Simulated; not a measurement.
A run for the program: R-CCSD(T)/aug-cc-pVTZ on NH3 (SMILES N) with ghost functions, monomers drawn apart or pushed together.

Input:
```yaml
crystal:
  periodic: [false, false, false]
  atoms:
    - {symbol: N, position_ang: [-0.19805376, 0.11047529, 3.04523932]}
    - {symbol: H, position_ang: [-1.08331034, 0.41413583, 3.43438564]}
    - {symbol: H, position_ang: [0.01829349, -0.79681379, 3.44248404]}
    - {symbol: H, position_ang: [0.51429225, 0.76012480, 3.35923066]}
basis:
  gaussian:
    orbitals: aug-cc-pVTZ
    ghost_atoms:
      - {symbol: O, position_ang: [0.27258377, -0.06742873, -0.14027759]}
      - {symbol: H, position_ang: [0.04932037, -0.00882838, 0.80924720]}
      - {symbol: H, position_ang: [-0.56640305, -0.01017166, -0.60626815]}
magnetization: {spin_polarized: false}
correlation: {method: ccsd_t, electrons: outside_noble_gas}
scf: {lower_state_search: off}
```

The head of its log:

```
WARN dft: RAYON_NUM_THREADS=2 ignored (pool sized by the plan → 2); use --threads N
Functional definition: HF
these checks for a lower state are left out or cut short: stability, starts, cluster_reference, orbital_swaps, neighbouring_geometries, increment
integrals: 0.91 GiB planned
1175 factors; integrals over basis functions are off by at most 1.1e-3 eV
mean field: 0.44 GiB planned
mean field evaluation 1: about -1527.8275 eV, gradient 3.2e1 eV
mean field evaluation 2: about -1527.8277 eV, gradient 3.2e1 eV
mean field evaluation 4: about -1529.8192 eV, gradient 1.6e0 eV
mean field evaluation 8: about -1529.8312 eV, gradient 7.3e-4 eV
mean field -1529.83122611 eV, -56.2202606026 hartree, gradient 1.1e-6 eV, S^2 0.000000; 0 other end points of the search recorded, 0 dependent functions left out
1 core orbitals not correlated
reference -1529.83122611 eV, -56.2202606026 hartree; 4, 4 occupied and 202, 202 virtual orbitals, 1175 factors
```

Q: What total energy does the run end on?

A: -56.4807 hartree (reference determinant -56.2203, T1 diagnostic 0.008).
